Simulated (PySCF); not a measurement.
C3H7, SMILES C[CH]C (connectivity only; charge and spin as stated), charge +1, multiplicity 1. Atoms are numbered in the order given.

```xyz
10

C      1.2777     0.0191    -0.2004
C      0.0000     0.0000     0.4470
C     -1.2777    -0.0191    -0.2004
H      1.9936     0.6866     0.3163
H      1.2650     0.1349    -1.2888
H      1.7161    -0.9825     0.0605
H      0.0000     0.0000     1.5473
H     -1.7161     0.9825     0.0605
H     -1.9936    -0.6866     0.3163
H     -1.2650    -0.1349    -1.2888
```
Charge +1, spin multiplicity 1.

Coordinates come from a PBE-D3(BJ)/def2-TZVP optimisation. The multiplicity is an assumed one; other spin states were not compared. The isomer is the one that the SMILES or the coordinates give; other isomers of the formula were not compared.

These are PBE0/def2-TZVPD (PySCF) values and carry that method's errors.

Mulliken values depend strongly on the basis, most of all with diffuse functions as here. ESP charges are fitted to the potential on shells at 1.4 to 2.0 van der Waals radii. Atomic charges (e):

```tsv
atom	Mulliken	IAO	meta-Löwdin	ESP fit
C1	-0.73	-0.45	-0.35	___
C2	0.42	0.24	0.28	___
C3	-0.73	-0.45	-0.35	___
H4	0.31	0.24	0.21	___
H5	0.26	0.21	0.17	___
H6	0.29	0.26	0.23	___
H7	0.32	0.22	0.19	___
H8	0.29	0.26	0.23	___
H9	0.31	0.24	0.21	___
H10	0.26	0.21	0.17	___
```

Task: Fill in the missing entries. (An estimate is asked for; the answer gives what the named calculation found.)

Result: 
- C1, ESP fit: -0.49
- C2, ESP fit: 0.44
- C3, ESP fit: -0.49
- H4, ESP fit: 0.23
- H5, ESP fit: 0.22
- H6, ESP fit: 0.25
- H7, ESP fit: 0.12
- H8, ESP fit: 0.25
- H9, ESP fit: 0.23
- H10, ESP fit: 0.22
